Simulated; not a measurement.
## C2HF3 (SMILES FC=C(F)F): the vertical ionisation energy from total energies

The species is C2HF3 (6 atoms), meant as a singlet with charge 0. SMILES: `FC=C(F)F`. The shape is that of a PBE0-D4/def2-TZVP optimisation.

Both states at this one shape; open shells run unrestricted unless said. 1 Eh = 27.2114 eV.

| level | program | singlet C2HF3 (Eh) | doublet [C2HF3]+ (Eh) |
| --- | --- | --- | --- |
| HF/def2-SVPD | unnamed code | -374.298793 | -373.941679 |
| PBE0/def2-SVPD | unnamed code | -375.654962 | -375.272435 |
| CCSD(T)/def2-SVPD, 5 core orbitals frozen | unnamed code | -375.181945 | -374.796821 |

Question: Work out the vertical ionisation energy at each level.

Answer: 
1. HF/def2-SVPD: -373.941679 − (-374.298793) = 0.357114 Eh = 9.72 eV.
2. PBE0/def2-SVPD: -375.272435 − (-375.654962) = 0.382527 Eh = 10.41 eV.
3. CCSD(T)/def2-SVPD: -374.796821 − (-375.181945) = 0.385124 Eh = 10.48 eV.

No measured value is set beside it here; the levels span 9.72 to 10.48 eV. Hartree–Fock favours the state with fewer electron pairs, since it lacks pair correlation.

Time and hardware: 6 timed runs behind this (inputs of 6 atoms) needed 5.1 s to 5.9 min of wall time each (median 12 s), on one thread of Arm Neoverse V1. The hosts were shared, and the program was a development build.
